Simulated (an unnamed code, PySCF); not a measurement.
Species: BeO, charge 0, multiplicity 1. 
Geometry from a B3LYP-D3(BJ)/def2-TZVP (unnamed code) optimisation:
SMILES: [O]=[Be]
```xyz
2

Be     0.0000     0.0000    -0.8844
O      0.0000     0.0000     0.4422
```
Unstable Hartree-Fock reference: Be atom. High T1 diagnostic, so coupled cluster is less sure: [Be]=[O].

Quantity: enthalpy of formation at 298 K (from the atomisation energy, B3LYP-D3(BJ)/def2-TZVP harmonic zero-point and thermal terms from PySCF, and the atoms' enthalpies of formation in the G2/97 table; no spin-orbit terms, and no core term in the frozen-core levels), in kcal/mol. Correlated levels leave the core frozen unless marked. Open shells are spin-unrestricted. No spin-orbit coupling. Non-relativistic. The coupled-cluster limit lacks core correlation, which all-electron functionals hold. CBS(X,Y): correlation extrapolated as X^-3; Hartree-Fock from the larger set.

```json
[
 {"level": "HF/def2-TZVPPD", "program": "unnamed code", "enthalpy of formation at 298 K (kcal/mol)": "102.6"}
]
```

Problem. Estimate the value at CCSD(T)/CBS(def2-TZVPPD,def2-QZVPPD) as computed with the unnamed code.

Solution. 33.7 kcal/mol
